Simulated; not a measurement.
Results of rVV10 (PAW) for chalcopyrite AgGaSe2.

Settings: plane-wave cutoff 520 eV, 8×8×8 k mesh, Fermi–Dirac smearing 0.01 eV, no spin polarisation, scalar-relativistic PAW data made under PBE.

Computed points:

```tsv
V (Å³/atom)	E − E_lowest (meV/atom)	P (GPa)
24.966	7.29	2.324
25.486	1.77	1.102
26.006	0.00	0.009
26.526	1.58	-0.966
27.046	6.16	-1.837
```

Question: Estimate the bulk modulus from the pressures at 25.486 and 26.526 Å³/atom, and compare it with a fit to all energies.

Answer: B = −V dP/dV. Between V = 25.486 and 26.526 Å³/atom, dP/dV = (-0.966 − (1.102))/(26.526 − 25.486) = -1.99 GPa per Å³/atom; at the midpoint 26.006 Å³/atom this gives B ≈ 51.7 GPa. The third-order Birch–Murnaghan fit gives V0 = 26.011 Å³/atom, B0 = 51.5 GPa, B′ = 4.7, which lies within 1 % of that estimate.

Shape and atoms are relaxed at each volume.

Note: this level leaves the solid without a gap, although one is measured.

Computed values are for the static lattice.

The program is an electronic-structure code.
